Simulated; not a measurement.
C4H7, SMILES [CH]1CCC1, vertical energies of changing the electron count

Computed with an electronic-structure code through its Python package.

The cells in order, each with its output:

```python
import dft as az
```

```python
BASIS = "def2-TZVPP"
FUNCTIONAL = "b3lyp"
DISPERSION = "d3bj"


def single_point(molecule, charge=0, unpaired=0):
    calc = (
        molecule.calculation()
        .basis(gaussian=BASIS)
        .functional(FUNCTIONAL, dispersion=DISPERSION)
        .accuracy("high")
    )
    if charge:
        calc = calc.charge(charge)
    if unpaired:
        calc = calc.spin("collinear", total=unpaired)
    report = calc.run(threads=1).report
    if report["published_state_doubts"]:
        print("  doubts:", report["published_state_doubts"])
    return report["free_energy_ev"]
```

```python
geometry_ang = [
    ("C", (-0.5448, 0.5569, -0.739)),
    ("C", (0.0118, 0.9034, 0.5448)),
    ("C", (0.1767, -0.598, 0.728)),
    ("C", (0.0303, -0.7446, -0.7634)),
    ("H", (-0.6942, 1.2606, -1.6113)),
    ("H", (-0.6586, 1.3991, 1.26)),
    ("H", (0.9653, 1.49, 0.4644)),
    ("H", (-0.5115, -1.0542, 1.3701)),
    ("H", (1.2053, -0.8889, 1.1289)),
    ("H", (0.8574, -0.8489, -1.3531)),
    ("H", (-0.7725, -1.5324, -1.0088)),
]
c4h7 = az.Crystal.molecule()
for symbol, xyz in geometry_ang:
    c4h7 = c4h7.atom(symbol, xyz)
```

```python
# total-energy differences at one geometry
parent = single_point(c4h7, 0, 1)
cation = single_point(c4h7, 1, 0)
print(f"E(N)   = {parent:.5f} eV")
print(f"E(N-1) = {cation:.5f} eV  (0 unpaired)")
print(f"vertical ionisation energy {cation - parent:.3f} eV")
other = single_point(c4h7, 1, 2)
print(f"to the state with 2 unpaired electrons: {other - parent:.3f} eV")
```

    E(N)   = -4261.07666 eV
    E(N-1) = -4253.18198 eV  (0 unpaired)
    vertical ionisation energy 7.895 eV
    to the state with 2 unpaired electrons: 10.701 eV

Reading the output:
- These settings explore the input space; basis and method may be short of convergence.
- The geometry is a force-field or estimated start, not a minimum of this method, and the basis set is short of its limit. All parts are taken at fixed geometry, without zero-point energy. At an unrelaxed start these energies can be a whole eV from those at the minimum, and a small affinity can change sign.
- The species is open-shell (spin multiplicity 2).
- b3lyp holds the VWN-RPA fit, as in Gaussian; the form of ORCA and Turbomole is b3lyp5.
- Only the spin states typed were run; another state of an ion can lie lower, by up to an eV or two.
- It ran for 2.9 min on 1 thread of Arm Neoverse V1, on a shared host, peak memory 1.6 GiB.
